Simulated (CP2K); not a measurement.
# C3H5N (propanenitrile): AM1

What is the energy difference between two shapes of C3H5N (propanenitrile) at AM1? 

The results are computed with CP2K 2026.2.

2 further runs of the same task are left out: 1 that didn't finish, 1 set aside as unsound or not needed.

## (1) Starting point

The species is C3H5N (9 atoms), meant as a singlet with charge 0. SMILES: `CCC#N`. Geometry: relaxed at GFN2-xTB.

Bond lengths: C1–C2 1.531 Å, C2–C3 1.441 Å, C3–N4 1.143 Å, C1–H5 1.088 Å, C1–H6 1.087 Å, C1–H7 1.088 Å, C2–H8 1.094 Å, C2–H9 1.094 Å. Some angles: C1–C2–C3 110.9°, C2–C3–N4 179.2°, C1–C2–H8 110.4°, C1–C2–H9 110.4°, C3–C2–H8 108.3°, C3–C2–H9 108.3°, C2–C1–H5 110.5°, C2–C1–H6 109.9°, C2–C1–H7 110.5°, H8–C2–H9 108.4°.

## (2) Energy and gradient at AM1

Contents of gas.inp:

```
&GLOBAL
    PROJECT gas
    RUN_TYPE ENERGY_FORCE
    PRINT_LEVEL MEDIUM
&END GLOBAL
&FORCE_EVAL
    METHOD Quickstep
    &DFT
        CHARGE 0
        MULTIPLICITY 1
        &QS
            METHOD AM1
            EPS_DEFAULT 1.0E-10
            &SE
                &COULOMB
                    CUTOFF [angstrom] 50
                    RC_RANGE [angstrom] 0
                &END COULOMB
                &EXCHANGE
                    CUTOFF [angstrom] 50
                    RC_RANGE [angstrom] 0
                &END EXCHANGE
            &END SE
        &END QS
        &POISSON
            PERIODIC NONE
            POISSON_SOLVER ANALYTIC
        &END POISSON
        &SCF
            SCF_GUESS ATOMIC
            EPS_SCF 1.0E-06
            MAX_SCF 150
            ADDED_MOS 4
            &DIAGONALIZATION
                ALGORITHM STANDARD
            &END DIAGONALIZATION
            &MIXING
                METHOD DIRECT_P_MIXING
                ALPHA 0.4
            &END MIXING
        &END SCF
        &PRINT
            &MOMENTS
                PERIODIC F
                REFERENCE COM
                MAX_MOMENT 1
            &END MOMENTS
            &MO ON
                ENERGIES T
                OCCUPATION_NUMBERS T
                NDIGITS 6
                &EACH
                    QS_SCF 0
                &END EACH
                ADD_LAST NUMERIC
            &END MO
            &HIRSHFELD OFF
            &END HIRSHFELD
        &END PRINT
    &END DFT
    &SUBSYS
        &CELL
            ABC [angstrom] 13.1 13.2 12.9
            PERIODIC NONE
        &END CELL
        &COORD
            UNIT bohr
            C     -0.7592731     1.5529202    -0.8260371
            C     -0.2309623    -0.6118933     1.0177876
            C      1.8299919    -2.1577271     0.1345863
            N      3.4679309    -3.3656400    -0.5891032
            H     -1.2619024     0.8148499    -2.6774774
            H     -2.3142720     2.7014769    -0.1292195
            H      0.9021930     2.7456398    -1.0309590
            H     -1.9019527    -1.8116615     1.2196670
            H      0.2682277     0.1320352     2.8807363
        &END COORD
        &TOPOLOGY
            &CENTER_COORDINATES
            &END CENTER_COORDINATES
        &END TOPOLOGY
    &END SUBSYS
    &PRINT
        &FORCES ON
        &END FORCES
    &END PRINT
&END FORCE_EVAL
```

Launch:

```
$ OMP_NUM_THREADS=1 cp2k.psmp gas.inp > gas.out
```

Output, shortened:

```text
CP2K| version string:                                       CP2K version 2026.2
[...]
 GLOBAL| Method name                                                        CP2K
[...]
 GLOBAL| Run type                                                   ENERGY_FORCE
[...]
                             - Atoms:                                          9
[...]
                             - Spherical basis functions:                     21
[...]
 Number of electrons:                                                         22
[...]
     1 P_Mix/Diag. 0.40E+00    0.0     0.75710685       -17.4327831664 -1.74E+01
[...]
    15 DIIS/Diag.  0.20E-06    0.0     0.00000036       -24.2392932210 -2.55E-11
  *** SCF run converged in    15 steps ***
  Core-core repulsion energy [eV]:                           1297.25550893589002
  Core Hamiltonian energy [eV]:                             -1020.00853595115530
  Two-electron integral energy [eV]:                        -1873.66337046740432
  Electronic energy [eV]:                                   -1956.84022118485746
  Total energy [eV]:                                         -659.58471224896743
  Atomic reference energy [eV]:                               660.26565885019113
  Heat of formation [kcal/mol]:                                15.70300291263462
[...]
 SE_DIPOLE| Moment [Debye]          2.16418133      -1.70338646      -0.83272302
 SE_DIPOLE| Derivative [a.u.]       0.00000000       0.00000000       0.00000000
 ENERGY| Total FORCE_EVAL ( QS ) energy [hartree]            -24.239293221026450
 FORCES| Atomic forces [hartree/bohr]
 FORCES|   Atom     x               y               z               |f|
 FORCES|      1  4.93598290E-03 -2.01184027E-02  1.70856727E-02   2.68520812E-02
 FORCES|      2  5.44915570E-03  1.26180406E-02 -2.18445032E-02   2.58087304E-02
 FORCES|      3 -3.62280890E-02  2.83045180E-02  1.42315396E-02   4.81264678E-02
 FORCES|      4  4.46921229E-02 -3.36495674E-02 -1.89970251E-02   5.90810138E-02
 FORCES|      5 -5.28687918E-03 -8.52023121E-03 -1.85511095E-02   2.10876527E-02
 FORCES|      6 -1.60496946E-02  1.07477365E-02  8.49056244E-03   2.10996727E-02
 FORCES|      7  1.74600295E-02  1.17822834E-02 -1.24215295E-03   2.11001842E-02
 FORCES|      8 -1.86507558E-02 -1.05849895E-02  1.89853069E-03   2.15289831E-02
 FORCES|      9  3.67812769E-03  9.42061223E-03  1.89284852E-02   2.14607575E-02
 FORCES| Sum    -4.51028104E-16 -1.80411242E-16  2.08166817E-17
 FORCES| Total atomic force                                       4.86217956E-16
[...]
```

Wall time 0.4 s (1 thread of Arm Neoverse N1, shared host); peak memory 0.14 GiB.

## (3) The distorted shape, same level

Contents of job.inp:

```
&GLOBAL
  PROJECT_NAME job
  RUN_TYPE ENERGY_FORCE
  PRINT_LEVEL MEDIUM
&END GLOBAL
&FORCE_EVAL
  METHOD Quickstep
  &DFT
    ! Quickstep
    &QS
      METHOD AM1
      EPS_DEFAULT 1.0E-10
      &SE
        &COULOMB
          CUTOFF [angstrom] 50
          RC_RANGE [angstrom] 0
        &END COULOMB
        &EXCHANGE
          CUTOFF [angstrom] 50
          RC_RANGE [angstrom] 0
        &END EXCHANGE
      &END SE
    &END QS
    &POISSON
      PERIODIC NONE
      POISSON_SOLVER ANALYTIC
    &END POISSON
    ! self-consistent field
    &SCF
      SCF_GUESS ATOMIC
      EPS_SCF 1.0E-06
      MAX_SCF 150
      ADDED_MOS 4
      &DIAGONALIZATION
        ALGORITHM STANDARD
      &END DIAGONALIZATION
      &MIXING
        METHOD DIRECT_P_MIXING
        ALPHA 0.4
      &END MIXING
    &END SCF
    ! extra output
    &PRINT
      &MOMENTS
        PERIODIC F
        REFERENCE COM
        MAX_MOMENT 1
      &END MOMENTS
      &MO ON
        ENERGIES T
        OCCUPATION_NUMBERS T
        NDIGITS 6
        &EACH
          QS_SCF 0
        &END EACH
        ADD_LAST NUMERIC
      &END MO
      &HIRSHFELD OFF
      &END HIRSHFELD
    &END PRINT
  &END DFT
  ! structure
  &SUBSYS
    &CELL
      ABC 12.9 13.2 12.8
      PERIODIC NONE
    &END CELL
    &COORD
      UNIT bohr
      C     -0.6613588     1.7096447    -0.9041357
      C     -0.4695365    -0.5013840     1.1758273
      C      1.8797125    -1.9250394     0.0489118
      N      3.1899768    -3.3148253    -0.5767369
      H     -1.3031003     0.4698426    -2.5850282
      H     -2.2153600     2.5999117    -0.2093457
      H      0.8604339     2.8103686    -0.7479177
      H     -1.7330754    -1.7883310     1.2285563
      H      0.2956401     0.0850188     2.7766993
    &END COORD
    &TOPOLOGY
      &CENTER_COORDINATES
      &END CENTER_COORDINATES
    &END TOPOLOGY
  &END SUBSYS
  &PRINT
    &FORCES ON
    &END FORCES
  &END PRINT
&END FORCE_EVAL
```

Launch:

```
$ OMP_NUM_THREADS=1 cp2k.psmp job.inp > job.out
```

Output, shortened:

```text
CP2K| version string:                                       CP2K version 2026.2
[...]
 GLOBAL| Method name                                                        CP2K
[...]
 GLOBAL| Run type                                                   ENERGY_FORCE
[...]
                             - Atoms:                                          9
[...]
                             - Spherical basis functions:                     21
[...]
 Number of electrons:                                                         22
[...]
     1 P_Mix/Diag. 0.40E+00    0.0     0.76484115       -17.1761219742 -1.72E+01
[...]
    15 DIIS/Diag.  0.54E-07    0.0     0.00000007       -24.1233643468 -1.46E-11
  *** SCF run converged in    15 steps ***
  Core-core repulsion energy [eV]:                           1318.68160963211676
  Core Hamiltonian energy [eV]:                             -1024.24379263647279
  Two-electron integral energy [eV]:                        -1901.73588829467008
  Electronic energy [eV]:                                   -1975.11173678380806
  Total energy [eV]:                                         -656.43012715169118
  Atomic reference energy [eV]:                               660.26565885019113
  Heat of formation [kcal/mol]:                                88.44946920185780
[...]
 ENERGY| Total FORCE_EVAL ( QS ) energy [hartree]            -24.123364346776278
 FORCES| Atomic forces [hartree/bohr]
 FORCES|   Atom     x               y               z               |f|
 FORCES|      1 -5.72441818E-02 -1.38536584E-01  1.80606119E-02   1.50981678E-01
 FORCES|      2  1.56280936E-01  5.55692994E-02 -1.48318075E-01   2.22508268E-01
 FORCES|      3 -2.71109902E-01  2.21788953E-01  1.32601513E-01   3.74531814E-01
 FORCES|      4  2.32091297E-01 -2.22059446E-01 -1.11288073E-01   3.39943823E-01
 FORCES|      5  1.96313897E-02  2.83805128E-02  7.21125265E-04   3.45161555E-02
 FORCES|      6 -6.98968659E-02  5.21068797E-02  1.58074674E-02   8.86034695E-02
 FORCES|      7  7.81765187E-02  4.77723285E-02 -1.37653911E-02   9.26458280E-02
 FORCES|      8 -1.13611897E-01 -8.84555326E-02  4.91989892E-03   1.44070294E-01
 FORCES|      9  2.56827053E-02  4.34335898E-02  1.01260922E-01   1.13136432E-01
 FORCES| Sum     1.80411242E-16  4.57966998E-16  1.38777878E-17
 FORCES| Total atomic force                                       4.92417079E-16
[...]
```

Run time: 0.4 s. Hardware: 1 thread of Arm Neoverse N1, shared host; peak memory 0.14 GiB.

## (4) Results

At AM1:

| quantity | value |
| --- | --- |
| first shape: total energy | -24.23929 Eh |
| first shape: dipole moment | 2.88 D |
| first shape: HOMO energy | -12.19 eV |
| first shape: LUMO energy | 1.80 eV |
| first shape: HOMO–LUMO gap | 13.99 eV |
| first shape: heat of formation at this unrelaxed shape | 15.7 kcal/mol |
| first shape: largest force on an atom | 3.038 eV/Å |
| distorted shape: total energy | -24.12336 Eh |
| distorted shape: dipole moment | 2.85 D |
| distorted shape: HOMO energy | -12.18 eV |
| distorted shape: LUMO energy | 1.93 eV |
| distorted shape: HOMO–LUMO gap | 14.11 eV |
| distorted shape: heat of formation at this unrelaxed shape | 88.4 kcal/mol |
| distorted shape: largest force on an atom | 19.259 eV/Å |
| energy change with the atoms displaced | 3.155 eV |

With the atoms displaced the energy rises by 3.15 eV (73 kcal/mol). The first shape isn't relaxed at this level, so the change isn't measured from a minimum. The largest force (first shape) is 3.04 eV/Å: the shape isn't a stationary point for this species at this level.
